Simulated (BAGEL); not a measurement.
**C2H5B+ (SMILES B[CH+][CH2]) at ROHF/6-31G(d) (density fitting with qzvpp-jkfit, spherical functions)**

Aim: the energy change on altering one bond length of C2H5B+ at ROHF/6-31G* (density fitting with qzvpp-jkfit, spherical functions), from 2 runs. 

The results are computed with BAGEL 1.2.2.

1 further run of the same task is left out (it didn't finish). Runs told in other sessions of the task aren't counted.

### Step 1. The molecule

C2H5B+: 8 atoms, total charge +1, spin state doublet. SMILES: `B[CH+][CH2]`. The coordinates come from a GFN2-xTB relaxation. This is one conformer, not always the lowest.

Bond lengths: B1–C2 1.512 Å, C2–C3 1.337 Å, B1–H4 1.176 Å, B1–H5 1.167 Å, C2–H6 1.102 Å, C3–H7 1.085 Å, C3–H8 1.087 Å. Angles: B1–C2–C3 135.1°, B1–C2–H6 106.7°, C3–C2–H6 118.1°, C2–B1–H4 115.3°, C2–B1–H5 127.0°, C2–C3–H7 122.9°, C2–C3–H8 122.6°, H4–B1–H5 117.6°, H7–C3–H8 114.4°.

### Step 2. The energy at ROHF/6-31G(d) (density fitting with qzvpp-jkfit, spherical functions)

input.json

```json
{ "bagel": [

{
  "title": "molecule",
  "basis": "6-31gs.json",
  "df_basis": "qzvpp-jkfit",
  "angstrom": true,
  "geometry": [
    { "atom": "B", "xyz": [      -0.894150,       0.775980,      -0.610660 ] },
    { "atom": "C", "xyz": [       0.137510,       0.177030,       0.318180 ] },
    { "atom": "C", "xyz": [       0.827730,      -0.967230,       0.355970 ] },
    { "atom": "H", "xyz": [      -1.996510,       0.402290,      -0.443950 ] },
    { "atom": "H", "xyz": [      -0.718060,       1.598940,      -1.419310 ] },
    { "atom": "H", "xyz": [       0.365890,       0.945590,       1.074650 ] },
    { "atom": "H", "xyz": [       0.469990,      -1.887060,      -0.094730 ] },
    { "atom": "H", "xyz": [       1.807600,      -1.045530,       0.819850 ] }
  ]
},

{ "title": "rohf", "charge": 1, "nopen": 1 },

{ "title": "print", "file": "orbitals.molden", "orbitals": true }

]}
```

The basis set 6-31G* is read from a file made from the Basis Set Exchange's data (not shown).

Run with:

```console
$ BAGEL_NUM_THREADS=1 BAGEL input.json > input.out
```

Output:

```text
* using 1 threads per process

  ===============================================================
  ===============================================================

  *** Geometry ***

  { "atom" : "B", "xyz" : [     -1.689699,      1.466390,     -1.153980 ] },
  { "atom" : "C", "xyz" : [      0.259856,      0.334538,      0.601273 ] },
  { "atom" : "C", "xyz" : [      1.564183,     -1.827800,      0.672686 ] },
  { "atom" : "H", "xyz" : [     -3.772857,      0.760218,     -0.838944 ] },
  { "atom" : "H", "xyz" : [     -1.356937,      3.021559,     -2.682107 ] },
  { "atom" : "H", "xyz" : [      0.691432,      1.786906,      2.030794 ] },
  { "atom" : "H", "xyz" : [      0.888152,     -3.566027,     -0.179014 ] },
  { "atom" : "H", "xyz" : [      3.415869,     -1.975765,      1.549292 ] },

  Number of auxiliary basis functions:      315

  Since a DF basis is specified, we compute 2- and 3-index integrals:
    o Being stored without compression. Storage requirement is 0.007 GB

  Number of basis functions:       52
  Number of electrons      :       22

    * METHOD: MOLECULE                             0.07

  *** Open-shell HF ***

  === Nuclear Repulsion ===
    57.8489036464

      * DIIS with orbital gradients will be used.

  === ROHF iteration (6-31gs.json) ===
      0       -102.87550729          0.03036968           0.02
      1       -102.94272945          0.00944464           0.02
      2       -102.95319699          0.00429599           0.02
      3       -102.95777915          0.00227557           0.02
      4       -102.95927997          0.00132157           0.02
      5       -102.96008813          0.00063477           0.02
      6       -102.96031107          0.00025918           0.02
      7       -102.96034567          0.00015951           0.02
      8       -102.96035718          0.00008164           0.02
      9       -102.96035914          0.00003562           0.02
     10       -102.96036065          0.00001857           0.02
     11       -102.96036121          0.00000622           0.02
     12       -102.96036171          0.00000267           0.02
     13       -102.96036171          0.00000122           0.02
     14       -102.96036178          0.00000066           0.02
     15       -102.96036176          0.00000023           0.02
     16       -102.96036177          0.00000008           0.02
     17       -102.96036177          0.00000004           0.02
     18       -102.96036177          0.00000001           0.02
     19       -102.96036177          0.00000001           0.02
    * SCF iteration converged.

    * S^2 (ROHF) is 0.7500

    * Permanent dipole moment:
           (   -0.490075,     0.300885,    -0.342364) a.u.

    * METHOD: ROHF                                 0.51

    * METHOD: PRINT                                0.01

  ===============================================================
```

Wall time 0.84 s (1 thread of Arm Neoverse V2, shared host).

### Step 3. The distorted shape, same level

input.json

```json
{ "bagel": [

{
  "title": "molecule",
  "basis": "6-31gs.json",
  "df_basis": "qzvpp-jkfit",
  "angstrom": true,
  "geometry": [
    { "atom": "B", "xyz": [   -1.384062,    0.815128,   -0.842589 ] },
    { "atom": "C", "xyz": [   -0.352402,    0.216178,    0.086251 ] },
    { "atom": "C", "xyz": [    0.337818,   -0.928082,    0.124041 ] },
    { "atom": "H", "xyz": [   -2.486422,    0.441438,   -0.675879 ] },
    { "atom": "H", "xyz": [   -1.207972,    1.638088,   -1.651239 ] },
    { "atom": "H", "xyz": [   -0.124022,    0.984738,    0.842721 ] },
    { "atom": "H", "xyz": [   -0.019922,   -1.847912,   -0.326659 ] },
    { "atom": "H", "xyz": [    1.807600,   -1.045530,    0.819850 ] }
  ]
},
{
  "title": "rohf",
  "charge": 1,
  "nopen": 1
},
{
  "title": "print",
  "file": "orbitals.molden",
  "orbitals": true
}

]}
```

The basis set 6-31G* is read from a file made from the Basis Set Exchange's data (not shown).

Run with:

```console
$ BAGEL_NUM_THREADS=1 BAGEL input.json > input.out
```

Output:

```text
* using 1 threads per process

  ===============================================================
  ===============================================================

  *** Geometry ***

  { "atom" : "B", "xyz" : [     -2.615498,      1.540369,     -1.592262 ] },
  { "atom" : "C", "xyz" : [     -0.665943,      0.408517,      0.162991 ] },
  { "atom" : "C", "xyz" : [      0.638384,     -1.753821,      0.234404 ] },
  { "atom" : "H", "xyz" : [     -4.698657,      0.834197,     -1.277226 ] },
  { "atom" : "H", "xyz" : [     -2.282736,      3.095538,     -3.120389 ] },
  { "atom" : "H", "xyz" : [     -0.234368,      1.860885,      1.592512 ] },
  { "atom" : "H", "xyz" : [     -0.037647,     -3.492048,     -0.617296 ] },
  { "atom" : "H", "xyz" : [      3.415869,     -1.975765,      1.549292 ] },

  Number of auxiliary basis functions:      315

  Since a DF basis is specified, we compute 2- and 3-index integrals:
    o Being stored without compression. Storage requirement is 0.007 GB

  Number of basis functions:       52
  Number of electrons      :       22

    * METHOD: MOLECULE                             0.07

  *** Open-shell HF ***

  === Nuclear Repulsion ===
    56.4015690901

      * DIIS with orbital gradients will be used.

  === ROHF iteration (6-31gs.json) ===
      0       -102.78174300          0.03013282           0.02
      1       -102.84853651          0.01068835           0.02
      2       -102.86000578          0.00517908           0.02
      3       -102.86432933          0.00328492           0.02
      4       -102.86738453          0.00180229           0.02
      5       -102.86927856          0.00076931           0.02
      6       -102.86965245          0.00037799           0.02
      7       -102.86972259          0.00016124           0.02
      8       -102.86973903          0.00005037           0.02
      9       -102.86973703          0.00002260           0.02
     10       -102.86973846          0.00001746           0.02
     11       -102.86973825          0.00000907           0.02
     12       -102.86973850          0.00000495           0.02
     13       -102.86973851          0.00000243           0.02
     14       -102.86973853          0.00000145           0.02
     15       -102.86973851          0.00000038           0.02
     16       -102.86973853          0.00000014           0.02
     17       -102.86973854          0.00000007           0.02
     18       -102.86973854          0.00000002           0.02
     19       -102.86973854          0.00000001           0.02
    * SCF iteration converged.

    * S^2 (ROHF) is 0.7500

    * Permanent dipole moment:
           (   -0.648528,     0.341919,    -0.422619) a.u.

    * METHOD: ROHF                                 0.52

    * METHOD: PRINT                                0.01

  ===============================================================
```

Wall time 0.84 s (1 thread of Arm Neoverse V2, shared host).

### Step 4. What came out

Level: ROHF/6-31G* (density fitting with qzvpp-jkfit, spherical functions).

| quantity | value |
| --- | --- |
| first shape: total energy | -102.96036 Eh |
| first shape: ⟨S²⟩ | 0.750 |
| distorted shape: total energy | -102.86974 Eh |
| distorted shape: ⟨S²⟩ | 0.750 |
| energy change with the C3–H8 bond stretched from 1.087 to 1.630 Å | 2.466 eV |

In words: With the C3–H8 bond stretched from 1.087 to 1.630 Å the energy rises by 2.47 eV (238 kJ/mol). The first shape isn't relaxed at this level, so the change isn't measured from a minimum.
